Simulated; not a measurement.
PBE against CCSD(T) for [hydrogen chloride]+. Each level is taken at its own relaxed geometries (where no basis is named, def2-TZVP; correlated levels with the program's default frozen cores; DFT functionals carry a dispersion term only where D3 is named; B3LYP without a tag has the VWN-RPA local term).

The structure compared is the lowest at CCSD(T) among those that both levels reach and that pass the checks made (modes over 15 cm⁻¹, clear bonding, no singlet with degenerate open orbitals and, where defined, T1 under 0.022 for singlets or 0.03 for open shells and <S²> within 0.1 of the pure value). Its geometry at PBE:

```xyz
2

Cl     0.6669     0.0096    -0.0114
H     -0.6669    -0.0096     0.0114
```
Charge +1, spin multiplicity 2.

```
quantity                            BLYP/6-31G*  B3LYP/6-31G*    PBE  r2SCAN  B3LYP (VWN5)   PBE0  CCSD(T)
----------------------------------  -----------  ------------  -----  ------  ------------  -----  -------
mean Cl–H bond of the doublet (Å)         1.339         1.324  1.334   1.322         1.326  1.321      [?]
highest mode of the doublet (cm⁻¹)         2562          2672   2569    2649          2616   2670      [?]
```

Problem. Estimate the withheld CCSD(T) values from the levels shown.

Solution. 
- mean Cl–H bond of the doublet (Å), CCSD(T): 1.320
- highest mode of the doublet (cm⁻¹), CCSD(T): 2677

PBE − CCSD(T): mean Cl–H bond of the doublet (Å) +0.015; highest mode of the doublet (cm⁻¹) -107.

Open shells are unrestricted. CCSD(T) started from a stationary point reached with PBE0/def2-TZVP. Multiplicity 4 is left out (a loose contact at CCSD(T)). The multiplicity alone is fixed; the levels may sit in different spatial states. 

CCSD(T) is a level with limits of its own, so these are differences from it and not errors. Differences are taken before rounding.
Like structures have the same bonds, angles within 12° and torsions within 30°; open shells and d-metal species must also agree within 0.045 Å and 12 % in the top mode, and such a diatomic may not be both longer by over 0.015 Å and stiffer by over 3 % at one level, to screen out the grossest mismatches of electronic state.
Bonds are judged by distance (1.2 times the sum of covalent radii, 1.32 for bridging hydrogen, 1.5 where pieces are held stiffly; atoms across a flat four-ring of two O, N, S or halogen bridges, and doubly bridged s-block atoms, are not joined).
